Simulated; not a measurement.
C3H4O2 can be A, `O=C/C=C\O`, or B, `OC#CCO`.

Calculated with an electronic-structure code (gas phase, PBE0-D4/def2-TZVP geometries, no zero-point term in ΔE). CBS: MP2 limit from def2 TZ/QZ plus the TZ coupled-cluster correction, frozen cores. DFT in def2-TZVPP. B3LYP here is the variant with VWN-RPA as its local correlation; programs differ in this. Each species was taken in one conformer, which may not be the lowest.

Question: Which isomer does CCSD(T)/CBS put lower? Give the gap. (An estimate is asked.)

Answer: The calculation gave: A, by 191.9 kJ/mol.

Question: Give E(B) − E(A) in kJ/mol with HF/def2-TZVPP, B2PLYP, CCSD(T)/def2-TZVPP, CCSD/def2-TZVPP, PBE-D4, B3LYP-D4, LDA (SPW92). (An estimate is asked.)

Answer: the program gave: HF/def2-TZVPP 180.9, B2PLYP 202.0, CCSD(T)/def2-TZVPP 195.1, CCSD/def2-TZVPP 186.0, PBE-D4 219.6, B3LYP-D4 209.5, LDA (SPW92) 226.4. None reverses the order clearly.

Question: Does the order hold for the free energy at 298.15 K (harmonic terms from PBE0-D4)? (Estimate.)

Answer: the program gave: Yes: G(B) − G(A) = +184.3 kJ/mol, for one conformer each.

Largest T1 diagnostic: 0.018.

From PBE to PBE0 (25 % exact exchange), in def2-TZVPP and without D4, E(B) − E(A) moves by −10.7 kJ/mol. Leaving LDA and LC-ωPBE aside and taking each functional with its dispersion term where it has one, the values, not all of them listed here, spread over 24.5 kJ/mol, from ωB97M-V to revPBE-D4. LDA lies +9.5 kJ/mol from PBE without D4.

Wall times of runs on species here (9 atoms): revPBE-D4/def2-TZVPP single point (2 runs), 1.5 to 2.3 s each; LC-wPBE/def2-TZVPP single point, 2.9 s; wB97M-V/def2-TZVPP single point (2 runs), 6.5 to 13 s each; PBE0-D4/def2-TZVP vibrational analysis (2 runs), 84 s to 2.1 min each. They ran on 2 threads of Arm Neoverse V1 (where recorded). Some hosts were shared, so the times are rough. The program was a development build.
